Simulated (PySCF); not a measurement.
A run for PySCF: R-B3LYP/6-31G* on CH4O (SMILES CO), a point of a bond scan (R = 1.137 Å).

```python
from pyscf import gto, scf, dft, mp
from pyscf.data.elements import chemcore

mol = gto.M(
    atom='''
    C    -0.62975669    0.15473928    0.15036511
    O     0.41712009   -0.16717658   -0.15329661
    H    -0.79856416    0.05001788    1.22795987
    H    -1.32460837   -0.50222009   -0.37088788
    H    -0.84623247    1.18809559   -0.14286853
    H     1.05551171    0.39739430    0.29321769
    ''',
    basis='6-31g*',
    cart=True,
    charge=0, spin=0, verbose=3, max_memory=1800)
mf = dft.RKS(mol, xc='b3lyp')
mf.conv_tol = 1e-8
mf.max_cycle = 100
mf.kernel()
if not mf.converged:
    mf = mf.newton().run(mf.mo_coeff, mf.mo_occ)
```

The log:

```
converged SCF energy = -115.620873570729
```

Self-consistency was reached.

Cost: around 1.2 core-seconds (rough).
